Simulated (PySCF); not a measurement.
## Frontier orbitals and the lowest excitations

C5H4S.
Atom-mapped SMILES: `[CH:1]#[C:2][C:3]([CH3:4])=[C:5]=[S:6]` (hydrogens: H7 on C1; H8, H9, H10 on C4)

Computed with TDDFT PBE0/def2-SVPD, vertical, gas phase, core orbitals frozen in the response (PySCF). Geometry: PBE0-D3(BJ)/def2-SVP; no solvent, vibrations or thermal averaging.

Frontier orbitals with the atoms that hold most of them (Löwdin shares over 4%, at most four atoms; ? is withheld):

```json
{"orbital": "HOMO-3", "ε (eV)": "-9.50", "atoms": "S6 54%, C5 32%, C3 5%, C4 5%"}
{"orbital": "HOMO-2", "ε (eV)": "-8.79", "atoms": "C2 32%, C1 27%, S6 18%, C5 9%"}
{"orbital": "HOMO-1", "ε (eV)": "-8.20", "atoms": "C1 42%, C2 42%, C3 5%"}
{"orbital": "HOMO", "ε (eV)": "-6.25", "atoms": "?"}
{"orbital": "LUMO", "ε (eV)": "-2.47", "atoms": "?"}
{"orbital": "LUMO+1", "ε (eV)": "-0.77", "atoms": "C5 26%, S6 22%, C3 17%, C1 16%"}
{"orbital": "LUMO+2", "ε (eV)": "0.51", "atoms": "S6 36%, C4 16%, C5 10%, C2 8%"}
```

(1) Give the leading atoms of the HOMO.

(2) Which atoms hold the LUMO, and with what shares?

(3) The HOMO–LUMO gap is 3.78 eV. Where does the response calculation put the lowest singlet, and from which orbitals?

(4) Give energy, strength and leading configuration of S1, S2, S3 and S7, and follow the Löwdin shares of the leading atoms from the occupied to the empty orbital.

Results:

(1) S6 (bonded to C) 32%; C3 (bonded to 3 C) 19%; C5 (bonded to C and S) 16%; C1 (bonded to C and H) 16%. By element: carbon 51% or more, sulfur 32%.

(2) S6 (bonded to C) 41%; C5 (bonded to C and S) 40%; C3 (bonded to 3 C) 7%; C4 (bonded to C and 3 H) 4%. By element: carbon 52% or more, sulfur 41%.

(3) S1 is at 2.14 eV (f = 0.0000), 1.64 eV below the gap, made of HOMO→LUMO (99%). Without the coupling terms of the response equations the lowest excitation would equal the gap.

(4) 
- S1 (2.14 eV, f 0.0000), HOMO→LUMO (99%): S6 32% → 41%, C3 19% → 7%, C5 16% → 40%
- S2 (4.57 eV, f 0.022), HOMO-1→LUMO (77%): C1 42% → at most 5%, C2 42% → at most 5%, S6 at most 4% → 41%, C5 at most 4% → 40%
- S3 (4.88 eV, f 0.0000), HOMO-2→LUMO (92%): C2 32% → at most 5%, C1 27% → at most 5%, S6 18% → 41%, C5 9% → 40%
- S7 (5.81 eV, f 0.0004), HOMO-1→LUMO+1 (74%): C1 42% → 16%, C2 42% → at most 16%, C5 at most 4% → 26%, S6 at most 4% → 22%

Time and hardware: the TDDFT PBE0/def2-SVPD run behind this (10 atoms in its input) took 54 s of wall time on one thread (processor not recorded).
